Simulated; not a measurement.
Rock-salt YN was calculated with r²SCAN (plane waves, PAW).

Run with plane-wave cutoff 500 eV, 14×14×14 k mesh, Fermi–Dirac smearing 0.05 eV, scalar-relativistic PAW data made under PBE.

Cell (relaxed at this level):

```
CELL_PARAMETERS angstrom
      0.00000     2.44782     2.44782
      2.44782     0.00000     2.44782
      2.44782     2.44782     0.00000
ATOMIC_POSITIONS crystal
  Y  0.00000 0.00000 0.00000
  N  0.50000 0.50000 0.50000
```

Question: Give the computed band gap.

Answer: 
* **band gap**: 0.58 eV (on the SCF k mesh)

Spin–orbit coupling is not included.

Computed values are for the static lattice.

The program is a code for electronic structure.
